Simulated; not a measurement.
Input (B2GP-PLYP/def2-TZVPD):

Input:
```yaml
crystal:
  periodic: [false, false, false]
  atoms:
    - {symbol: C, position_ang: [0.01271391, 0.96429296, 0.09450453]}
    - {symbol: C, position_ang: [0.74968012, -0.36903942, 0.02506042]}
    - {symbol: C, position_ang: [-0.75912986, -0.34917026, 0.02530572]}
    - {symbol: H, position_ang: [0.01871361, 1.43221813, -0.90372881]}
    - {symbol: H, position_ang: [1.21151338, -0.75423325, -0.89420606]}
    - {symbol: H, position_ang: [1.27979107, -0.73318520, 0.91105030]}
    - {symbol: H, position_ang: [-1.29835796, -0.69923418, 0.91146945]}
    - {symbol: H, position_ang: [-1.23124509, -0.72206515, -0.89380892]}
basis:
  gaussian:
    orbitals: def2-TZVPD
hamiltonian:
  xc: {name: B2GP-PLYP}
total_charge: -1
magnetization: {spin_polarized: false}
correlation: {electrons: outside_noble_gas}
```

End of the output:

```
WARN dft: RAYON_NUM_THREADS=4 ignored (pool sized by the plan → 4); use --threads N
Functional definition: B2GP-PLYP
integrals: 0.16 GiB planned
1078 factors; integrals over basis functions are off by at most 1.2e-3 eV
mean field: 0.68 GiB planned
mean field evaluation 1: about -3179.4445 eV, gradient 2.3e1 eV
mean field evaluation 2: about -3179.4443 eV, gradient 2.3e1 eV
mean field evaluation 4: about -3181.0133 eV, gradient 3.0e0 eV
mean field evaluation 8: about -3181.0429 eV, gradient 8.5e-2 eV
mean field evaluation 16: about -3181.0429 eV, gradient 1.7e-5 eV
mean field -3181.04293667 eV, -116.9011717343 hartree, gradient 4.1e-6 eV, S^2 0.000000; 0 other end points of the search recorded, 0 dependent functions left out
3 core orbitals not correlated
reference -3181.04305525 eV, -116.9011760922 hartree; 9, 9 occupied and 144, 144 virtual orbitals, 1078 factors
second order -16.38717207 eV of doubles, -0.00000000 eV of singles
Total energy: -3186.94243720 eV, -117.1179743799 hartree
```
